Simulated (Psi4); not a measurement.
# CH4S2 (methyl hydrodisulfide) at TPSS/aug-cc-pVDZ

What is the vertical singlet–triplet gap of CH4S2 (methyl hydrodisulfide) at TPSS/aug-cc-pVDZ? 

Program for the calculation: Psi4 1.11.

### Step 1. Starting point

CH4S2: 7 atoms, total charge 0, spin state singlet. As SMILES, `CSS`. The shape is that of a PBE0-D4/def2-TZVP optimisation. This is one conformer, not always the lowest.

Bond lengths: C1–S2 1.802 Å, S2–S3 2.037 Å, C1–H4 1.090 Å, C1–H5 1.089 Å, C1–H6 1.093 Å, S3–H7 1.349 Å. Angles: C1–S2–S3 103.0°, S2–C1–H4 111.1°, S2–C1–H5 110.8°, S2–C1–H6 106.0°, S2–S3–H7 99.3°, H4–C1–H5 110.4°, H4–C1–H6 109.2°, H5–C1–H6 109.3°.

### Step 2. Energy and gradient at TPSS/aug-cc-pVDZ

The input, job.py:

```python
import psi4

psi4.set_memory(1600000000)
psi4.set_num_threads(1)
psi4.core.set_output_file('ch4s2.out', False)

molecule = psi4.geometry("""
0 1
C     -1.43184548     1.00344457    -0.48093530
S      0.77611052     0.59224017     2.07983257
S      3.66398998    -1.34567397     0.43047961
H     -2.21192443    -0.80426744    -1.08489177
H     -0.53913886     1.96399236    -2.06754935
H     -2.95269707     2.18490135     0.26418371
H      2.81115658    -3.72313841     0.77214209
units bohr
symmetry c1
""")

psi4.set_options({
    'reference': 'rks',
    'puream': True,
    'e_convergence': 1e-09,
    'd_convergence': 1e-08,
    'scf_type': 'pk',
    'dft_radial_points': 99,
    'dft_spherical_points': 590,
})

e, wfn = psi4.gradient("tpss/aug-cc-pVDZ", return_wfn=True)
psi4.oeprop(wfn, "MULLIKEN_CHARGES", "WIBERG_LOWDIN_INDICES", "QUADRUPOLE")
print('gradient / Eh bohr^-1')
print(e.np.round(6))
print(f'energy = {wfn.energy():.10f} Eh')
```

On the command line:

```
$ python job.py
```

ch4s2.out:

```text
[...]
  Running in c1 symmetry.
[...]
  Nuclear repulsion =  150.145612622069592
[...]
  Multiplicity = 1
[...]
  Nalpha       = 21
  Nbeta        = 21
[...]
    Number of basis functions: 113
[...]
   @RKS iter   1:  -836.64050008554250    2.75557e-02   6.81202e-03 DIIS/ADIIS
[...]
   @RKS iter  12:  -836.96084920223643   -1.14824e-11   8.19958e-09 DIIS
[...]
  @RKS Final Energy:  -836.96084920223643
   => Energetics <=
    Nuclear Repulsion Energy =            150.1456126220695921
    One-Electron Energy =               -1452.1624859925325381
    Two-Electron Energy =                 523.4092939310936572
    DFT Exchange-Correlation Energy =     -58.3532697628672210
    Empirical Dispersion Energy =           0.0000000000000000
    VV10 Nonlocal Energy =                  0.0000000000000000
    Total Energy =                       -836.9608492022364317
[...]
  -Total Gradient:
     Atom            X                  Y                   Z
    ------   -----------------  -----------------  -----------------
       1        0.005429348290    -0.000814589789     0.006663532371
       2        0.005474214743    -0.008402131911    -0.019291134015
       3       -0.018298086273     0.001125425698     0.009491274670
       4        0.002600704600     0.005662289060     0.001851143241
       5       -0.002748361584    -0.003170562229     0.004969351564
       6        0.004608299629    -0.003693605610    -0.002445588481
       7        0.002928276495     0.009294514356    -0.001238854653
[...]
 Multipole Moments:
 ------------------------------------------------------------------------------------
     Multipole            Electronic (a.u.)      Nuclear  (a.u.)        Total (a.u.)
 ------------------------------------------------------------------------------------
 L = 1.  Multiply by 2.5417464519 to convert [e a0] to [Debye]
 Dipole X            :          3.8754615           -4.4391719           -0.5637104
 Dipole Y            :         -0.2866726            0.1144317           -0.1722409
 Dipole Z            :          2.4547142           -2.8352872           -0.3805730
 Magnitude           :                                                    0.7016211
 L = 2.  Multiply by 1.3450342976 to convert [e a0^2] to [Debye ang]
 Quadrupole XX       :       -198.7267355          174.5534234          -24.1733121
 Quadrupole XY       :         86.0335447          -87.2709720           -1.2374273
[...]
  Mulliken Charges: (a.u.)
   Center  Symbol    Alpha    Beta     Spin     Total
       1     C     2.79251  2.79251  0.00000  0.41498
       2     S     8.00212  8.00212  0.00000 -0.00424
       3     S     8.07970  8.07970  0.00000 -0.15940
       4     H     0.56877  0.56877  0.00000 -0.13754
       5     H     0.56362  0.56362  0.00000 -0.12723
       6     H     0.57457  0.57457  0.00000 -0.14914
       7     H     0.41872  0.41872  0.00000  0.16256
   Total alpha = 21.00000, Total beta = 21.00000, Total charge = -0.00000
  Wiberg Bond Indices using Orthogonal Lowdin Orbitals:
[...]
```

The script printed:

```text
gradient / Eh bohr^-1
[[ 0.005429 -0.000815  0.006664]
 [ 0.005474 -0.008402 -0.019291]
 [-0.018298  0.001125  0.009491]
 [ 0.002601  0.005662  0.001851]
 [-0.002748 -0.003171  0.004969]
 [ 0.004608 -0.003694 -0.002446]
 [ 0.002928  0.009295 -0.001239]]
energy = -836.9608492022 Eh
```

Wall time 69 s (1 thread of Intel Xeon 6975P-C (Granite Rapids), shared host); peak memory 0.74 GiB.

### Step 3. The triplet: a single-point energy at UTPSS/aug-cc-pVDZ

The input, input.inp:

```
memory 1600 mb

molecule geom {
  0 3
  C     -1.43184548     1.00344457    -0.48093530
  S      0.77611052     0.59224017     2.07983257
  S      3.66398998    -1.34567397     0.43047961
  H     -2.21192443    -0.80426744    -1.08489177
  H     -0.53913886     1.96399236    -2.06754935
  H     -2.95269707     2.18490135     0.26418371
  H      2.81115658    -3.72313841     0.77214209
  units bohr
  symmetry c1
}

set globals {
  basis                aug-cc-pVDZ
  reference            uks
  puream               true
  e_convergence        1e-09
  d_convergence        1e-08
  scf_type             pk
  dft_radial_points    99
  dft_spherical_points 590
  maxiter              100
}

result, w = energy("tpss", return_wfn=True)
oeprop(w, "MULLIKEN_CHARGES", "QUADRUPOLE", "WIBERG_LOWDIN_INDICES")
print_variables()
```

On the command line:

```
$ psi4 -i input.inp -o input.out -n 1
```

input.out:

```text
[...]
  Running in c1 symmetry.
[...]
  Nuclear repulsion =  150.145612622069592
[...]
  Multiplicity = 3
[...]
  Nalpha       = 22
  Nbeta        = 20
[...]
    Number of basis functions: 113
[...]
   @UKS iter   1:  -836.45355218399720    2.14504e-01   7.12552e-03 DIIS/ADIIS
[...]
   @UKS iter  17:  -836.81329719815540   -9.09495e-13   6.64474e-09 DIIS
[...]
   @S^2 Observed:                2.005546845E+00
[...]
  @UKS Final Energy:  -836.81329719815540
   => Energetics <=
    Nuclear Repulsion Energy =            150.1456126220695921
    One-Electron Energy =               -1451.7052559029589247
    Two-Electron Energy =                 523.0915868676623859
    DFT Exchange-Correlation Energy =     -58.3452407849285279
    Empirical Dispersion Energy =           0.0000000000000000
    VV10 Nonlocal Energy =                  0.0000000000000000
    Total Energy =                       -836.8132971981553965
[...]
 Multipole Moments:
 ------------------------------------------------------------------------------------
     Multipole            Electronic (a.u.)      Nuclear  (a.u.)        Total (a.u.)
 ------------------------------------------------------------------------------------
 L = 1.  Multiply by 2.5417464519 to convert [e a0] to [Debye]
 Dipole X            :          3.4479733           -4.4391719           -0.9911986
 Dipole Y            :         -0.0711257            0.1144317            0.0433061
 Dipole Z            :          2.5124921           -2.8352872           -0.3227951
 Magnitude           :                                                    1.0433344
 L = 2.  Multiply by 1.3450342976 to convert [e a0^2] to [Debye ang]
 Quadrupole XX       :       -201.7839433          174.5534234          -27.2305199
 Quadrupole XY       :         88.6953530          -87.2709720            1.4243810
[...]
  Mulliken Charges: (a.u.)
   Center  Symbol    Alpha    Beta     Spin     Total
       1     C     2.70780  2.82769 -0.11989  0.46451
       2     S     8.56128  7.36083  1.20045  0.07790
       3     S     8.54310  7.73358  0.80952 -0.27668
       4     H     0.57546  0.56067  0.01479 -0.13613
       5     H     0.58289  0.53066  0.05223 -0.11356
       6     H     0.59035  0.57113  0.01922 -0.16148
       7     H     0.43912  0.41543  0.02369  0.14545
   Total alpha = 22.00000, Total beta = 20.00000, Total charge = -0.00000
  Wiberg Bond Indices using Orthogonal Lowdin Orbitals:
[...]
```

Run time: 97 s. Hardware: 1 thread of Intel Xeon 6975P-C (Granite Rapids), shared host; peak memory 0.75 GiB.

### Step 4. Summary of results

At TPSS/aug-cc-pVDZ:

| quantity | value |
| --- | --- |
| singlet: total energy | -836.96085 Eh |
| singlet: dipole moment | 1.78 D |
| singlet: HOMO energy | -5.86 eV |
| singlet: LUMO energy | -1.47 eV |
| singlet: HOMO–LUMO gap | 4.40 eV |
| singlet: largest force on an atom | 1.118 eV/Å |
| triplet: total energy | -836.81330 Eh |
| triplet: dipole moment | 2.65 D |
| triplet: HOMO energy (highest over α and β) | -2.17 eV |
| triplet: ⟨S²⟩ | 2.006 |
| vertical energy of the triplet above the singlet | 4.015 eV |

**Reading.** At this shape the triplet lies 4.02 eV (93 kcal/mol) above the singlet. The largest force (singlet) is 1.12 eV/Å: the shape isn't a stationary point for this species at this level.
